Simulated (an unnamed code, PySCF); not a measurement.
Gas-phase reaction in SMILES: ClC(Cl)=C(Cl)Cl + 6 [H][H] (H2) → 2 C (CH4) + 4 Cl (HCl)
Structures are relaxed separately at B3LYP-D3(BJ)/def2-TZVP in the unnamed code. Unstable Hartree-Fock reference: ClC(Cl)=C(Cl)Cl.
Geometry of the first species:
```xyz
6

C     -0.0004    -0.0005     0.6696
C      0.0004     0.0005    -0.6696
Cl     0.0045     1.4501     1.5909
Cl    -0.0065    -1.4527     1.5885
Cl    -0.0045    -1.4501    -1.5909
Cl     0.0065     1.4527    -1.5885
```

Wanted: energy of full hydrogenation (enthalpy at 298 K, with B3LYP-D3(BJ) rigid-rotor harmonic-oscillator terms from PySCF), in kcal/mol. Correlated levels leave the core frozen unless marked. No spin-orbit coupling. Non-relativistic. Basis-set limits of correlation are two-point, X^-3; Hartree-Fock from the larger set. [CCSD(T)-MP2]/basis is that difference in the basis named.

From measured enthalpies of formation at 298 K: -120.7 kcal/mol (ClC(Cl)=C(Cl)Cl -3.0, G2/97 table; [H][H] (H2) 0.0, ATcT 1.112; C (CH4) -17.8, ATcT 1.112; Cl (HCl) -22.0, ATcT 1.112). It holds spin-orbit effects, which the calculations lack, and core correlation, which the frozen-core levels lack. This is an older compilation, not checked against later work.

```tsv
level	program	energy of full hydrogenation (kcal/mol)	error against measurement
PBE-D3(BJ)/def2-TZVPD	unnamed code + dftd3	-109.9	10.8
BLYP/def2-TZVPD	unnamed code	-115.5	5.2
revPBE-D4/def2-TZVPD	unnamed code + dftd4	-101.4	19.3
B97M-V/def2-TZVPD	unnamed code	-124.7	-4.0
PBE0-D3(BJ)/def2-TZVP	unnamed code + dftd3	-119.4	1.3
PBE0/def2-QZVPP	unnamed code	-127.2	-6.5
r2SCAN0-D4/def2-TZVPD	unnamed code + dftd4	-123.9	-3.2
LC-wPBE-D3(BJ)/def2-TZVPD	unnamed code + dftd3	-126.7	-6.0
LC-wPBE/def2-TZVPD	unnamed code	-131.3	-10.6
wB97X-V/def2-TZVPD	unnamed code	-122.3	-1.6
wB97X/def2-TZVPD	unnamed code	-129.3	-8.6
B2GP-PLYP/def2-TZVPD	unnamed code	-120.6	0.1
MP2/STO-3G	unnamed code	-85.2	35.5
MP2/cc-pV(D+d)Z	unnamed code	-121.2	-0.5
RI-MP2/cc-pV(Q+d)Z	unnamed code	-115.1	5.6
CCSD/aug-cc-pV(D+d)Z	unnamed code	-137.6	-16.9
CCSD/cc-pV(D+d)Z	unnamed code	-133.8	-13.1
CCSD/cc-pV(T+d)Z	unnamed code	-132.8	-12.1
CCSD(T)/6-31G	unnamed code	-109.7	11.0
CCSD(T)/aug-cc-pV(D+d)Z	unnamed code	-130.2	-9.5
RI-MP2/CBS(cc-pV(T+d)Z,cc-pV(Q+d)Z)+[CCSD(T)-MP2]/cc-pV(T+d)Z	unnamed code	-120.8	-0.1
```
